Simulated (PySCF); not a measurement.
# Solver options tried on CF⁺

The same problem is solved with other solver options, one edit a run.

The runs use PySCF 2.14.0; each script names its method and basis.

2 further runs of the same task are left out: 2 that didn't finish.

## Step 1: Starting geometry

CF⁺: 2 atoms, charge 1, spin multiplicity 1.

Bond lengths: C1–F2 1.346 Å.

## Step 2: The run that the others are compared with

input.py

```python
from pyscf import gto, scf

mol = gto.M(
    atom='C 0 0 0; F 0 0 1.346',
    basis='x2c-svpall',
    charge=1,
    spin=0,
    verbose=3,
)
mf = scf.RHF(mol)
mf = mf.sfx2c1e()
mf.kernel()
mf.analyze()
print('orbital energies (hartree):', mf.mo_energy[..., max(0, mol.nelec[1]-3):mol.nelec[0]+3].round(4))
```

The run is started by

```console
> OMP_NUM_THREADS=1 python input.py
```

Its log is not repeated here.

Base result: E(SCF) = -136.772572 Eh.

The bond length is a typed value, not an optimised one. The dipole of an ion depends on the origin.

## Step 3: Smearing width 0.2 hartree

Run 1 changes smearing width: none → 0.2 hartree.

Edit input.py of step 2 so:

```diff
@@ -11,2 +11,3 @@
 mf = mf.sfx2c1e()
+mf = scf.addons.smearing_(mf, sigma=0.2, method='fermi')
 mf.kernel()
```

The run is started by

```console
> OMP_NUM_THREADS=1 python input.py
```

Output:

```text
converged SCF energy = -136.030545282187
**** MO energy ****
MO #1   energy= -26.922593551874   occ= 2
MO #2   energy= -11.9421469053902  occ= 2
MO #3   energy= -2.11700800213737  occ= 1.99849
MO #4   energy= -1.31182854248529  occ= 1.9186
MO #5   energy= -1.12627015308361  occ= 1.8062
MO #6   energy= -1.12627015304965  occ= 1.8062
MO #7   energy= -0.877414073147162 occ= 1.45734
MO #8   energy= -0.416162408977841 occ= 0.422177
MO #9   energy= -0.416162408962718 occ= 0.422177
MO #10  energy= -0.0832988866699704 occ= 0.0964276
MO #11  energy= 0.159471038615697  occ= 0.0296488
MO #12  energy= 0.310906499439938  occ= 0.0140153
MO #13  energy= 0.310906499452465  occ= 0.0140153
MO #14  energy= 0.321017339894189  occ= 0.013329
MO #15  energy= 1.00133900716493   occ= 0.000446996
MO #16  energy= 1.03721398731698   occ= 0.00037361
MO #17  energy= 1.03721398731939   occ= 0.00037361
MO #18  energy= 1.47902597208817   occ= 4.10306e-05
MO #19  energy= 1.47902597209375   occ= 4.10306e-05
MO #20  energy= 1.5058032407755    occ= 3.58891e-05
MO #21  energy= 1.52105248774735   occ= 3.32545e-05
MO #22  energy= 1.52105248776266   occ= 3.32545e-05
MO #23  energy= 1.87911741238404   occ= 5.55045e-06
MO #24  energy= 2.9406826327589    occ= 2.74897e-08
MO #25  energy= 2.9406826327685    occ= 2.74897e-08
MO #26  energy= 3.18236550499708   occ= 8.21036e-09
MO #27  energy= 3.18236550501011   occ= 8.21036e-09
MO #28  energy= 3.67831122779721   occ= 6.87748e-10
 ** Mulliken atomic charges  **
charge of    0C =      0.76658
charge of    1F =      0.23342
Dipole moment(X, Y, Z, Debye): -0.00000,  0.00000,  2.13987
orbital energies (hartree): [-1.1263 -1.1263 -0.8774 -0.4162 -0.4162 -0.0833]
```

Wall time 1.6 s (1 thread of Arm Neoverse N1, shared host).

The smearing width (0.2 hartree) was meant as a poor choice, so the numbers below may not describe CF⁺ as the base run means it. Result: E(SCF) = -136.030545 Eh.

The energy is that at the smeared occupations, without the entropy term.

## Step 4: Initial guess huckel

Run 2 changes initial guess: minao → huckel.

Edit input.py of step 2 so:

```diff
@@ -11,2 +11,3 @@
 mf = mf.sfx2c1e()
+mf.init_guess = 'huckel'
 mf.kernel()
```

The run is started by

```console
> OMP_NUM_THREADS=1 python input.py
```

Output:

```text
converged SCF energy = -136.772572212747
**** MO energy ****
MO #1   energy= -26.8096805809899  occ= 2
MO #2   energy= -11.9568038610211  occ= 2
MO #3   energy= -2.05403673303273  occ= 2
MO #4   energy= -1.28766376109566  occ= 2
MO #5   energy= -1.10243935260844  occ= 2
MO #6   energy= -1.10243935258415  occ= 2
MO #7   energy= -0.988728883232277 occ= 2
MO #8   energy= -0.335958296791666 occ= 0
MO #9   energy= -0.335958296782587 occ= 0
MO #10  energy= -0.0520641338162631 occ= 0
MO #11  energy= 0.157860114227447  occ= 0
MO #12  energy= 0.311073107126336  occ= 0
MO #13  energy= 0.311073107138846  occ= 0
MO #14  energy= 0.322979239966044  occ= 0
MO #15  energy= 1.06376162023576   occ= 0
MO #16  energy= 1.09361304183136   occ= 0
MO #17  energy= 1.09361304183346   occ= 0
MO #18  energy= 1.46921440831347   occ= 0
MO #19  energy= 1.46921440831905   occ= 0
MO #20  energy= 1.53658297174606   occ= 0
MO #21  energy= 1.53658297176106   occ= 0
MO #22  energy= 1.55595995897621   occ= 0
MO #23  energy= 1.89998802837871   occ= 0
MO #24  energy= 3.02095272531927   occ= 0
MO #25  energy= 3.0209527253289    occ= 0
MO #26  energy= 3.25566391035471   occ= 0
MO #27  energy= 3.25566391036694   occ= 0
MO #28  energy= 3.74741690733128   occ= 0
 ** Mulliken atomic charges  **
charge of    0C =      1.01599
charge of    1F =     -0.01599
Dipole moment(X, Y, Z, Debye): -0.00000,  0.00000,  1.06163
orbital energies (hartree): [-1.1024 -1.1024 -0.9887 -0.336  -0.336  -0.0521]
```

It took 1.6 s on 1 thread of Arm Neoverse N1, shared host.

This run: E(SCF) = -136.772572 Eh (no change).

## Step 5: Initial guess hcore

Run 3 changes initial guess: minao → hcore.

Edit input.py of step 2 so:

```diff
@@ -11,2 +11,3 @@
 mf = mf.sfx2c1e()
+mf.init_guess = 'hcore'
 mf.kernel()
```

The run is started by

```console
> OMP_NUM_THREADS=1 python input.py
```

Output:

```text
converged SCF energy = -136.772572212747
**** MO energy ****
MO #1   energy= -26.8096810688256  occ= 2
MO #2   energy= -11.9568037313991  occ= 2
MO #3   energy= -2.05403666087908  occ= 2
MO #4   energy= -1.28766379240592  occ= 2
MO #5   energy= -1.10243941119947  occ= 2
MO #6   energy= -1.10243941117518  occ= 2
MO #7   energy= -0.988728915456809 occ= 2
MO #8   energy= -0.33595832280878  occ= 0
MO #9   energy= -0.3359583227997   occ= 0
MO #10  energy= -0.0520641674215181 occ= 0
MO #11  energy= 0.157860055055954  occ= 0
MO #12  energy= 0.311073120685211  occ= 0
MO #13  energy= 0.311073120697722  occ= 0
MO #14  energy= 0.32297918532496   occ= 0
MO #15  energy= 1.0637616585612    occ= 0
MO #16  energy= 1.09361303252345   occ= 0
MO #17  energy= 1.09361303252557   occ= 0
MO #18  energy= 1.4692144274061    occ= 0
MO #19  energy= 1.46921442741168   occ= 0
MO #20  energy= 1.53658295812851   occ= 0
MO #21  energy= 1.53658295814351   occ= 0
MO #22  energy= 1.55596000617834   occ= 0
MO #23  energy= 1.89998796676387   occ= 0
MO #24  energy= 3.02095273399365   occ= 0
MO #25  energy= 3.02095273400327   occ= 0
MO #26  energy= 3.25566391303606   occ= 0
MO #27  energy= 3.25566391304829   occ= 0
MO #28  energy= 3.74741691581778   occ= 0
 ** Mulliken atomic charges  **
charge of    0C =      1.01599
charge of    1F =     -0.01599
Dipole moment(X, Y, Z, Debye): -0.00000,  0.00000,  1.06162
orbital energies (hartree): [-1.1024 -1.1024 -0.9887 -0.336  -0.336  -0.0521]
```

It took 1.5 s on 1 thread of Arm Neoverse N1, shared host.

Outcome: E(SCF) = -136.772572 Eh (no change).

## Step 6: Convergence threshold 1e-11 hartree

Run 4 changes convergence threshold: default → 1e-11 hartree.

Edit input.py of step 2 so:

```diff
@@ -11,2 +11,3 @@
 mf = mf.sfx2c1e()
+mf.conv_tol = 1e-11
 mf.kernel()
```

The run is started by

```console
> OMP_NUM_THREADS=1 python input.py
```

Output:

```text
converged SCF energy = -136.772572212747
**** MO energy ****
MO #1   energy= -26.8096816755106  occ= 2
MO #2   energy= -11.9568034354001  occ= 2
MO #3   energy= -2.05403695112765  occ= 2
MO #4   energy= -1.28766396576723  occ= 2
MO #5   energy= -1.10243967065654  occ= 2
MO #6   energy= -1.10243967063224  occ= 2
MO #7   energy= -0.988728814337201 occ= 2
MO #8   energy= -0.335958236990273 occ= 0
MO #9   energy= -0.335958236981192 occ= 0
MO #10  energy= -0.052064179995023 occ= 0
MO #11  energy= 0.157860108791464  occ= 0
MO #12  energy= 0.311073223802488  occ= 0
MO #13  energy= 0.311073223814996  occ= 0
MO #14  energy= 0.322979277319967  occ= 0
MO #15  energy= 1.06376139406429   occ= 0
MO #16  energy= 1.09361281803197   occ= 0
MO #17  energy= 1.09361281803408   occ= 0
MO #18  energy= 1.46921458176207   occ= 0
MO #19  energy= 1.46921458176765   occ= 0
MO #20  energy= 1.53658301381218   occ= 0
MO #21  energy= 1.53658301382718   occ= 0
MO #22  energy= 1.55595981694321   occ= 0
MO #23  energy= 1.89998803579673   occ= 0
MO #24  energy= 3.02095240628349   occ= 0
MO #25  energy= 3.02095240629311   occ= 0
MO #26  energy= 3.2556636419439    occ= 0
MO #27  energy= 3.25566364195613   occ= 0
MO #28  energy= 3.74741667061968   occ= 0
 ** Mulliken atomic charges  **
charge of    0C =      1.01599
charge of    1F =     -0.01599
Dipole moment(X, Y, Z, Debye): -0.00000,  0.00000,  1.06162
orbital energies (hartree): [-1.1024 -1.1024 -0.9887 -0.336  -0.336  -0.0521]
```

Run time: 1.7 s. Hardware: 1 thread of Arm Neoverse N1, shared host.

Result: E(SCF) = -136.772572 Eh (no change).

## Step 7: Side by side

| run | E(SCF) (hartree) | from base (eV) | gap (eV) |
| --- | --- | --- | --- |
| base | -136.772572 | 0 | 17.76 |
| smearing width 0.2 hartree (poor choice) | -136.030545 | not comparable | n/a |
| initial guess huckel | -136.772572 | 0.0000 | 17.76 |
| initial guess hcore | -136.772572 | 0.0000 | 17.76 |
| convergence threshold 1e-11 hartree | -136.772572 | 0.0000 | 17.76 |

Wall time on 1 thread of Arm Neoverse N1, shared host, start-up included: base 1.7 s; smearing width 0.2 hartree (poor choice) 1.6 s; initial guess huckel 1.6 s; initial guess hcore 1.5 s; convergence threshold 1e-11 hartree 1.7 s.

What this shows: The SCF energy stays the same, to the digits that matter, with initial guess huckel or initial guess hcore or convergence threshold 1e-11 hartree. Rows marked «poor choice» come from settings spoiled on purpose.
